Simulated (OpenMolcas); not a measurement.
**NOF (nitrosyl fluoride), step by step**

Wanted: a single-point energy (UHF/STO-3G), then the energy (CASSCF(4,4)/STO-3G), then a single-point energy (CASPT2(4,4)/STO-3G), then the energy (SC-NEVPT2(4,4)/STO-3G), then the energy (MRCI(4,4)/STO-3G) of NOF (nitrosyl fluoride). 

Program for the calculation: OpenMolcas 26.06.

5 further runs of the same task are left out: 5 that didn't finish.

**1. Starting point**

The species is NOF (3 atoms), meant as a singlet with charge 0. As SMILES, `O=NF`. The N2–F3 distance was set to 2.596 Å, away from the relaxed value. At this shape a bond of the SMILES string is far longer than usual.

Bond lengths: O1–N2 1.127 Å.

**2. A single-point energy at UHF/STO-3G (run 1)**

File step1.input:

```
&GATEWAY
  BasLib
  $CurrDir
  Coord
  3
  angstrom
  O        1.743000      -0.298610       0.928153
  N        1.023580      -1.024120       0.453323
  F       -1.017290       0.239580      -0.534650
  Basis
  STO-3G
  Group
  NoSym

&SEWARD

&SCF
  UHF
  Scramble
  0.25
  PrOrbitals
  1 1
```

The basis set STO-3G is read from a file made from the Basis Set Exchange's data (not shown).

Run with:

```console
$ export MOLCAS_MEM=1860
$ pymolcas step1.input > step1.log
```

The log of the run, cut to the lines that bear on the results:

```text
--- Start Module: gateway ---
[...]
--- Stop Module: gateway /rc=_RC_ALL_IS_WELL_ ---
--- Start Module: seward ---
[...]
      Basis functions           15
--- Stop Module: seward /rc=_RC_ALL_IS_WELL_ ---
--- Start Module: scf ---
[...]
       Convergence after  63 Iterations
[...]
::    Total SCF energy                               -225.5084207028
[...]
      Total spin, S                                     0.6594398383
[...]
      Total electronic charge=   24.000000
      Total            charge=   -0.000000
[...]
      Dipole Moment (debye):
      Origin of the operator (angstrom)=    0.4671   -0.2973    0.2252
                   X=  1.7619E-01               Y=  1.5044E-01               Z=  1.1333E-01           Total=  2.5791E-01
      Quadrupole Moment (debye*angstrom):
[...]
--- Stop Module: scf /rc=_RC_ALL_IS_WELL_ ---
[...]
```

Run time: 2.9 s. Hardware: 1 thread of Arm Neoverse V1, shared host; peak memory 0.37 GiB.

**3. The energy at CASSCF(4,4)/STO-3G (run 2)**

File step2.input:

```
&GATEWAY
  BasLib = $CurrDir
  Coord
  3
  angstrom
  O        1.743000      -0.298610       0.928153
  N        1.023580      -1.024120       0.453323
  F       -1.017290       0.239580      -0.534650
  Basis = STO-3G
  Group = NoSym

&SEWARD

&RASSCF
  FileOrb = $CurrDir/step1.UnaOrb
  Spin = 1
  Nactel = 4 0 0
  Inactive = 10
  Ras2 = 4
  OrbListing = Nothing
```

The basis set STO-3G is read from a file made from the Basis Set Exchange's data (not shown).

Run with:

```console
$ export MOLCAS_MEM=1860
$ pymolcas step2.input > step2.log
```

The log of the run, cut to the lines that bear on the results:

```text
--- Start Module: gateway ---
[...]
--- Stop Module: gateway /rc=_RC_ALL_IS_WELL_ ---
--- Start Module: seward ---
[...]
      Basis functions           15
--- Stop Module: seward /rc=_RC_ALL_IS_WELL_ ---
--- Start Module: rasscf ---
[...]
      Number of active orbitals                  4
[...]
      Spin quantum number                      0.0
[...]
      Active orbitals                            4
[...]
      Number of CSFs                            20
[...]
      Number of root(s) required                 1
[...]
      Convergence after 17 iterations
[...]
      printout of CI-coefficients larger than  0.05 for root  1
      energy=    -225.553987
      conf/sym  1111     Coeff  Weight
             1  2200  -0.73400 0.53876
             6  2020   0.64024 0.40991
            14  0202   0.16831 0.02833
            20  0022  -0.14628 0.02140
      Natural orbitals and occupation numbers for root  1
      sym 1:   1.898947   1.135778   0.864221   0.101053
      ************************************************************************************************************************
      *                                                    Final results                                                     *
[...]
::    RASSCF root number  1 Total energy:   -225.55398693
[...]
      Total electronic charge=   24.000000
      Total            charge=   -0.000000
[...]
      Dipole Moment (debye):
      Origin of the operator (angstrom)=    0.4671   -0.2973    0.2252
                   X=  2.9736E-01               Y=  2.5873E-01               Z=  1.9182E-01           Total=  4.3836E-01
      Quadrupole Moment (debye*angstrom):
[...]
--- Stop Module: rasscf /rc=_RC_ALL_IS_WELL_ ---
[...]
```

Run time: 1.9 s. Hardware: 1 thread of Arm Neoverse V1, shared host; peak memory 0.37 GiB.

**4. The energy at CASPT2(4,4)/STO-3G (run 3)**

File step3.input:

```
* FNO CASPT2

&gateway
 baslib
 $CurrDir
 coord
 3
 angstrom
 O        1.743000      -0.298610       0.928153
 N        1.023580      -1.024120       0.453323
 F       -1.017290       0.239580      -0.534650
 basis
 STO-3G
 group
 NoSym

&seward

&rasscf
 fileorb
 $CurrDir/step2.RasOrb
 spin
 1
 nactel
 4 0 0
 inactive
 10
 ras2
 4
 orblisting
 Nothing

&caspt2
 imaginary
 0.1
 frozen
 3
```

The basis set STO-3G is read from a file made from the Basis Set Exchange's data (not shown).

Run with:

```console
$ export MOLCAS_MEM=1860
$ pymolcas step3.input > step3.log
```

The log of the run:

```text
--- Start Module: gateway ---

                                              &GATEWAY

                       available to each process: 1.9 GB of memory, 1 thread

 Basis Set     1 Label: O.STO-3G
 Basis set is read from library:.
 basistype.tbl is not found

 Basis Set     2 Label: N.STO-3G
 Basis set is read from library:.
 basistype.tbl is not found

 Basis Set     3 Label: F.STO-3G
 Basis set is read from library:.
 basistype.tbl is not found

++    Symmetry information:
      ---------------------

                    Character Table for C1

                             E
                    a        1  x, y, xy, Rz, z, xz, Ry, yz, Rx, I
--

++    Basis set information:
      ----------------------

      Basis set label: O.STO-3G.........

      Electronic valence basis set:
      ------------------
      Associated Effective Charge   8.000000 au
      Associated Actual Charge      8.000000 au
      Nuclear Model: Point charge

      Shell  nPrim  nBasis  Cartesian Spherical Contaminant
         s       6       2        X
         p       3       1        X

      Basis set label: N.STO-3G.........

      Electronic valence basis set:
      ------------------
      Associated Effective Charge   7.000000 au
      Associated Actual Charge      7.000000 au
      Nuclear Model: Point charge

      Shell  nPrim  nBasis  Cartesian Spherical Contaminant
         s       6       2        X
         p       3       1        X

      Basis set label: F.STO-3G.........

      Electronic valence basis set:
      ------------------
      Associated Effective Charge   9.000000 au
      Associated Actual Charge      9.000000 au
      Nuclear Model: Point charge

      Shell  nPrim  nBasis  Cartesian Spherical Contaminant
         s       6       2        X
         p       3       1        X
--

++    Molecular structure info:
      -------------------------

                    ************************************************
                    **** Cartesian Coordinates / bohr, angstrom ****
                    ************************************************

     Center  Label                x              y              z                     x              y              z
        1      O1               3.293793      -0.564291       1.753955              1.743000      -0.298610       0.928153
        2      N2               1.934286      -1.935306       0.856656              1.023580      -1.024120       0.453323
        3      F3              -1.922399       0.452741      -1.010342             -1.017290       0.239580      -0.534650

                    ***************************************
                    *    InterNuclear Distances / bohr    *
                    ***************************************

               1 O1            2 N2            3 F3
    1 O1       0.000000
    2 N2       2.129105        0.000000
    3 F3       5.990355        4.905351        0.000000

                    *******************************************
                    *    InterNuclear Distances / angstrom    *
                    *******************************************

               1 O1            2 N2            3 F3
    1 O1       0.000000
    2 N2       1.126674        0.000000
    3 F3       3.169959        2.595800        0.000000
--

            Nuclear Potential Energy             51.16457479 au

--- Stop Module: gateway /rc=_RC_ALL_IS_WELL_ ---

--- Start Module: seward ---

                                              &SEWARD

                       available to each process: 1.9 GB of memory, 1 thread

               SEWARD will generate:
                  Multipole Moment integrals up to order  2
                  Kinetic Energy integrals
                  Nuclear Attraction integrals (point charge)
                  One-Electron Hamiltonian integrals
                  Velocity integrals
                  Orbital angular momentum around (  0.8827  -0.5618   0.4256 )
                  Velocity quadrupole around (  0.8827  -0.5618   0.4256 )
                  Two-Electron Repulsion integrals

                   Integrals are discarded if absolute value <: 1.00E-14
                   Integral cutoff threshold is set to       <: 1.00E-16

            Nuclear Potential Energy             51.16457479 au

      Basis set specifications :
      Symmetry species         a
      Basis functions           15

--- Stop Module: seward /rc=_RC_ALL_IS_WELL_ ---

--- Start Module: rasscf ---

                                              &RASSCF

                       available to each process: 1.9 GB of memory, 1 thread

      Header of the ONEINT file:
      --------------------------

      OrdInt status: non-squared

      Cartesian coordinates in angstrom:
      -----------------------------------------------------
      No.  Label        X            Y            Z
      -----------------------------------------------------
       1   O1         1.74300000  -0.29861000   0.92815300
       2   N2         1.02358000  -1.02412000   0.45332300
       3   F3        -1.01729000   0.23958000  -0.53465000
      -----------------------------------------------------
      Nuclear repulsion energy =   51.16457479

++    Wave function specifications:
      -----------------------------

      Number of closed shell electrons          20
      Number of electrons in active shells       4
      Max number of holes in RAS1 space          0
      Max nr of electrons in RAS3 space          0
      Number of inactive orbitals               10
      Number of active orbitals                  4
      Number of secondary orbitals               1
      Spin quantum number                      0.0
      State symmetry                             1
--

++    Orbital specifications:
      -----------------------

      Symmetry species                           1
                                                 a
      Frozen orbitals                            0
      Inactive orbitals                         10
      Active orbitals                            4
      RAS1 orbitals                              0
      RAS2 orbitals                              4
      RAS3 orbitals                              0
      Secondary orbitals                         1
      Deleted orbitals                           0
      Number of basis functions                 15
--

++    CI expansion specifications:
      ----------------------------

      Number of CSFs                            20
      Number of spin combinations               21
      Number of determinants                    36
      Number of root(s) required                 1
      Root chosen for geometry opt.              1
      CI root used                               1

      highest root included in the CI            1
      max. size of the explicit Hamiltonian     20
--

++    Optimization specifications:
      ----------------------------

      RASSCF algorithm: Conventional
      Maximum number of macro iterations       200
      Maximum number of SX iterations          100
      Threshold for RASSCF energy            1.000E-08
      Threshold for max MO rotation          1.000E-01
      Threshold for max BLB element          1.000E-04
      Level shift parameter                  5.000E-01
      Make Quasi-Newton update
--

      The MO-coefficients are taken from the file:
      step2.RasOrb
      Title: RASSCF average (pseudo-natural) orbitals

      Total molecular charge    0.00

      ************************************************************************************************************************
      *                                            Wave function control section                                             *
      ************************************************************************************************************************

                                         RASSCF iterations: Energy and convergence statistics
                                         ----------------------------------------------------

          iter iter root      energy       change     param      element    value   shift minimum  type update hh:mm:ss
 Nr of preliminary CI iterations:   1
        1   1    3    1  -225.55398693    0.00E+00   8.53E-06    8  15 1 -2.06E-05   0.10   0.00    SX    NO    0:00:00
        2   1    3    1  -225.55398693   -3.28E-10   6.86E-06    8  15 1 -4.33E-06   0.10   0.00    SX    NO    0:00:00
        3   1    3    1  -225.55398693   -8.44E-11   6.44E-06    8  15 1 -4.70E-06   0.10   0.00    SX    NO    0:00:00
        4   1    3    1  -225.55398693   -6.09E-11   6.36E-06    7  14 1  1.79E-06   0.10   0.00    SX    NO    0:00:00
      Convergence after  4 iterations
        5   1    3    1  -225.55398693   -3.91E-11   6.36E-06    7  14 1  1.77E-06   0.10   0.00    SX    NO    0:00:00

      ************************************************************************************************************************
                                                      Wave function printout:
                       occupation of active orbitals, and spin coupling of open shells (u,d: Spin up or down)
      ************************************************************************************************************************

      Note: transformation to natural orbitals
      has been made, which may change the order of the CSFs.

      printout of CI-coefficients larger than  0.05 for root  1
      energy=    -225.553987
      conf/sym  1111     Coeff  Weight
             1  2200  -0.73400 0.53876
             6  2020   0.64024 0.40991
            14  0202   0.16831 0.02833
            20  0022  -0.14628 0.02140

      Natural orbitals and occupation numbers for root  1
      sym 1:   1.898946   1.135778   0.864222   0.101054

      ************************************************************************************************************************
      *                                                    Final results                                                     *
      ************************************************************************************************************************

++    Final optimization conditions:
      ------------------------------

      Average CI energy                            -225.55398693
      RASSCF energy for state  1                   -225.55398693
      Super-CI energy                                -0.00000000
      RASSCF energy change                           -0.00000000
      Max change in MO coefficients              -6.132E-06
      Max non-diagonal density matrix element     6.357E-06
      Maximum BLB matrix element                  1.775E-06
      (orbital pair   7,  14 in symmetry   1)
      Norm of electronic gradient            2.946E-06
--

      Final state energy(ies):
      ------------------------

::    RASSCF root number  1 Total energy:   -225.55398693
      Von Neumann Entropy (Root   1) =  1.27529

      Mulliken population analysis for root number:  1
      -----------------------------------------------

++    Molecular charges:
      ------------------

      Mulliken charges per centre
      ---------------------------

                O1      N2      F3
      Total    8.0325  6.9658  9.0017

      N-E     -0.0325  0.0342 -0.0017

      Total electronic charge=   24.000000

      Total            charge=   -0.000000
--

      Expectation values of various properties for root number:  1
      -----------------------------------------------------------

++    Molecular properties:
      ---------------------

      Charge (e):
                      =   -0.0000
      Dipole Moment (debye):
      Origin of the operator (angstrom)=    0.4671   -0.2973    0.2252
                   X=  2.9734E-01               Y=  2.5871E-01               Z=  1.9180E-01           Total=  4.3832E-01
      Quadrupole Moment (debye*angstrom):
      Origin of the operator (angstrom)=    0.4671   -0.2973    0.2252
                  XX= -1.2822E+01              XY= -7.7661E-01              XZ= -3.7544E-01              YY= -1.3812E+01
                  YZ= -5.9163E-01              ZZ= -1.2565E+01
      In traceless form (debye*angstrom)
                  XX=  3.6602E-01              XY= -1.1649E+00              XZ= -5.6315E-01              YY= -1.1184E+00
                  YZ= -8.8745E-01              ZZ=  7.5240E-01
--

      Average orbitals are written to the RASORB file
      Natural orbitals for root   1 are written to the RASORB.1 file
      Spin density orbitals for root   1 are written to the SPDORB.1 file

--- Stop Module: rasscf /rc=_RC_ALL_IS_WELL_ ---

--- Start Module: caspt2 ---

                                              &CASPT2

                       available to each process: 1.9 GB of memory, 1 thread

 ###############################################################################
 ###    WARNING: User changed nr of frozen orbitals.                         ###
 ###############################################################################

++    Wave function specifications:
      -----------------------------

      Number of closed shell electrons          14
      Number of electrons in active shells       4
      Max number of holes in RAS1 space          0
      Max number of electrons in RAS3 space      0
      Number of inactive orbitals                7
      Number of active orbitals                  4
      Number of secondary orbitals               1
      Spin quantum number                      0.0
      State symmetry                             1
      Number of CSFs                            20
      Number of CASSCF root(s) available         1
      CASPT2 state passed to geometry opt.       1
      A file JOBMIX will be created
      This is a CASSCF or RASSCF reference function
--

++    Orbital specifications:
      -----------------------

      Symmetry species                           1
                                                 a
      Frozen orbitals                            3
      Inactive orbitals                          7
      Active orbitals                            4
      Secondary orbitals                         1
      Deleted orbitals                           0
      Number of basis functions                 15
--

++    CASPT2 specifications:
      ----------------------

      Type of calculation                        SS-CASPT2
      Fock operator                              state-specific
      IPEA shift                                 0.25
      Real shift                                 0.00
      Imaginary shift                            0.10
      The input orbitals will be transformed to quasi-canonical
--

--------------------------------------------------------------------------------
 Estimated memory requirements:
  POLY3 :                   250840
  RHS:                      253264
  SIGMA :                   251792
  PRPCTL:                        0
 Available workspace:    232490254

++ CASPT2 computation for group   1

********************************************************************************
 Multi-State initialization phase begins for group   1
--------------------------------------------------------------------------------
********************************************************************************
 Compute H0 matrices for state    1
--------------------------------------------------------------------------------
--------------------------------------------------------------------------------
 H0 matrices have been computed.

********************************************************************************
  CASPT2 EQUATION SOLUTION
--------------------------------------------------------------------------------
 Invalid disk address                    -8
 I/O error in DaFile_checkarg
 Unit =                    45

--- Stop Module: caspt2 /rc=-6 ---

.########################.
.# Non-zero return code #.
.########################.

    Timing: Wall=1.44 User=1.07 System=0.36
```

Run time: 1.7 s. Hardware: 1 thread of Arm Neoverse V1, shared host; peak memory 0.37 GiB.

The program stopped with an error.

(Part 1 of 2 ends here.)
